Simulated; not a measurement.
Breaking the Cl1–H2 bond in HCl (multiplicity 1 held). Energies count from the point at 1.282 Å.


Restricted levels (R-, RO-) in cc, def2 and unpolarised 6-31G sets keep to the state of the molecule at rest. U- levels take the lowest unrestricted solution at each point, which mixes spins at long bonds. Active spaces are followed from rest. Full CI gives the lowest state of the spin. Curves can end on different states.

Cores are frozen in the correlated methods.

Run with an electronic-structure code. Values without a source in brackets are computed.

Energies in eV.

```json
[
 {"R (Å)": "1.026", "U-MP2/6-31G": "2.11", "R-CCSD/6-31G": "2.15", "U-CCSD(T)/6-31G": "2.15", "FIC-MRCISD+Q on CASSCF(8,5)/6-31G": "2.16", "FCI/6-31G": "2.16"},
 {"R (Å)": "1.154", "U-MP2/6-31G": "0.49", "R-CCSD/6-31G": "0.51", "U-CCSD(T)/6-31G": "0.51", "FIC-MRCISD+Q on CASSCF(8,5)/6-31G": "0.51", "FCI/6-31G": "0.51"},
 {"R (Å)": "1.282", "U-MP2/6-31G": "0.00", "R-CCSD/6-31G": "0.00", "U-CCSD(T)/6-31G": "0.00", "FIC-MRCISD+Q on CASSCF(8,5)/6-31G": "0.00", "FCI/6-31G": "0.00"},
 {"R (Å)": "1.410", "U-MP2/6-31G": "0.08", "R-CCSD/6-31G": "0.05", "U-CCSD(T)/6-31G": "0.05", "FIC-MRCISD+Q on CASSCF(8,5)/6-31G": "0.05", "FCI/6-31G": "0.05"},
 {"R (Å)": "1.538", "U-MP2/6-31G": "0.43", "R-CCSD/6-31G": "0.36", "U-CCSD(T)/6-31G": "0.35", "FIC-MRCISD+Q on CASSCF(8,5)/6-31G": "0.35", "FCI/6-31G": "0.35"},
 {"R (Å)": "1.731", "U-MP2/6-31G": "1.28", "R-CCSD/6-31G": "0.99", "U-CCSD(T)/6-31G": "0.98", "FIC-MRCISD+Q on CASSCF(8,5)/6-31G": "0.98", "FCI/6-31G": "0.98"},
 {"R (Å)": "1.923", "U-MP2/6-31G": "2.26", "R-CCSD/6-31G": "1.62", "U-CCSD(T)/6-31G": "1.61", "FIC-MRCISD+Q on CASSCF(8,5)/6-31G": "1.61", "FCI/6-31G": "1.60"},
 {"R (Å)": "2.244", "U-MP2/6-31G": "2.90", "R-CCSD/6-31G": "2.48", "U-CCSD(T)/6-31G": "2.45", "FIC-MRCISD+Q on CASSCF(8,5)/6-31G": "2.45", "FCI/6-31G": "2.44"},
 {"R (Å)": "2.564", "U-MP2/6-31G": "3.11", "R-CCSD/6-31G": "3.01", "U-CCSD(T)/6-31G": "2.97", "FIC-MRCISD+Q on CASSCF(8,5)/6-31G": "2.95", "FCI/6-31G": "2.95"},
 {"R (Å)": "2.949", "U-MP2/6-31G": "3.19", "R-CCSD/6-31G": "3.31", "U-CCSD(T)/6-31G": "3.26", "FIC-MRCISD+Q on CASSCF(8,5)/6-31G": "3.22", "FCI/6-31G": "3.22"},
 {"R (Å)": "3.461", "U-MP2/6-31G": "3.22", "R-CCSD/6-31G": "3.43", "U-CCSD(T)/6-31G": "3.34", "FIC-MRCISD+Q on CASSCF(8,5)/6-31G": "3.32", "FCI/6-31G": "3.33"},
 {"R (Å)": "4.102", "U-MP2/6-31G": "3.23", "R-CCSD/6-31G": "3.46", "U-CCSD(T)/6-31G": "3.35", "FIC-MRCISD+Q on CASSCF(8,5)/6-31G": "3.34", "FCI/6-31G": "3.35"},
 {"R (Å)": "5.128", "U-MP2/6-31G": "3.23", "R-CCSD/6-31G": "3.47", "U-CCSD(T)/6-31G": "3.35", "FIC-MRCISD+Q on CASSCF(8,5)/6-31G": "3.35", "FCI/6-31G": "3.35"}
]
```

Doubts at one or more of the structures used: a spin-contaminated determinant (U-MP2/6-31G, U-CCSD(T)/6-31G); a restricted determinant that unrestricted orbitals would lower (R-CCSD/6-31G); other coupled-cluster roots lie near (R-CCSD/6-31G, U-CCSD(T)/6-31G); T1 above 0.05 (R-CCSD/6-31G, U-CCSD(T)/6-31G).
